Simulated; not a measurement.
A first try at the interaction energy of a dimer with the counterpoise correction of H2O2, SMILES OO, using the program, Python API.

The script, `run_dimer.py`:
```python
'''Interaction energy of two H2O2 molecules, with the counterpoise correction.'''

from dataclasses import dataclass

import dft as az


@dataclass
class Options:
    basis_set: str = 'cc-pVDZ'
    functional: str = 'hf'
    kgrid: tuple[int, ...] = (2, 2, 2)


cfg = Options()

FIRST = [
    ('O', (-0.2835, -0.6391, -0.1246)),
    ('O', (0.2818, 0.6402, 0.126)),
    ('H', (-0.0209, -1.1343, 0.662)),
    ('H', (0.0226, 1.1333, -0.6634)),
]
SECOND = [
    ('O', (2.348, 0.5968, 2.5618)),
    ('O', (2.1907, -0.6483, 1.8954)),
    ('H', (2.2959, 0.3376, 3.4908)),
    ('H', (2.2384, -0.3873, 0.9665)),
]

def energy(atoms, ghosts=()):
    molecule = az.Crystal.molecule()
    for symbol, xyz in atoms:
        molecule = molecule.atom(symbol, xyz)
    calc = (
        molecule.calculation()
        .basis(gaussian=cfg.basis_set)
        .functional(cfg.functional)
        .kpoints(*cfg.kgrid)
    )
    deck = calc.input()
    if ghosts:
        deck = deck.set(az.key.basis.gaussian.ghost_atoms, [{'symbol': s, 'position_ang': list(xyz)} for s, xyz in ghosts])
    return az.Session.from_dict(deck).plan().execute().report['free_energy_ev']

# monomers in their own basis and in the basis of the dimer
both = energy(FIRST + SECOND)
alone = energy(FIRST) + energy(SECOND)
ghosted = energy(FIRST, SECOND) + energy(SECOND, FIRST)
print(f'dimer {both:.6f} eV')
print(f'interaction, uncorrected   {96.485332 * (both - alone):8.3f} kJ/mol')
print(f'interaction, counterpoise  {96.485332 * (both - ghosted):8.3f} kJ/mol')
print(f'basis-set superposition    {96.485332 * (alone - ghosted):8.3f} kJ/mol')
```

```console
$ python run_dimer.py
Traceback (most recent call last):
  File "run_dimer.py", line 46, in <module>
    both = energy(FIRST + SECOND)
  File "run_dimer.py", line 43, in energy
    return az.Session.from_dict(deck).plan().execute().report['free_energy_ev']
           ~~~~~~~~~~~~~~~~~~~~^^^^^^
dft.RefusalError: invalid value for `basis.gaussian`: such a run doesn't read kpoints; remove what it names
$ echo $?
1
```

What is wrong, and how is it mended?

The fault: a molecule in a Gaussian basis takes no k-points. The change:

```diff
--- before
+++ after
@@ -11,3 +11,2 @@
     functional: str = 'hf'
-    kgrid: tuple[int, ...] = (2, 2, 2)
 
@@ -37,3 +36,2 @@
         .functional(cfg.functional)
-        .kpoints(*cfg.kgrid)
     )
```

With that change:

```console
$ python run_dimer.py
dimer -8206.216404 eV
interaction, uncorrected    -12.182 kJ/mol
interaction, counterpoise    -4.900 kJ/mol
basis-set superposition       7.281 kJ/mol
```

Notes:
- Total energies depend on the basis set; only differences at equal settings carry meaning.
- The dimer is a generated trial pose of unrelaxed monomers, not a minimum, so the figure is no binding energy, and the basis set is small.
- Hartree-Fock leaves correlation out, so bond, atomisation and ionisation energies come out well too low.
- This level lacks the dispersion part of the attraction (electrostatics and induction are there), which can decide the sign where the interaction is weak.
